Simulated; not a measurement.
Results of PBE (PAW) for fcc Rh.

A relaxed, unreconstructed slab of the (221) face has 18 atoms, two equal faces of 22.023 Å² each and an energy of -115245.7489 eV. A bulk cell of 18 atoms with the same orientation and in-plane k mesh has -115252.0285 eV. Energies are extrapolated to zero smearing.

Settings: plane-wave cutoff 500 eV, 8×20×1 k mesh (along the axes of the cell as run), Fermi–Dirac smearing 0.1 eV, scalar-relativistic PAW data made under PBE.

Worked out: γ = (E_slab − N E_bulk per atom)/2A = [-115245.7489 − 18 × (-115252.0285/18)]/(2 × 22.023) = 0.1426 eV/Å². With 16.022 J/m² per eV/Å² this is 2.28 J/m², or 3.14 eV per surface cell and face.
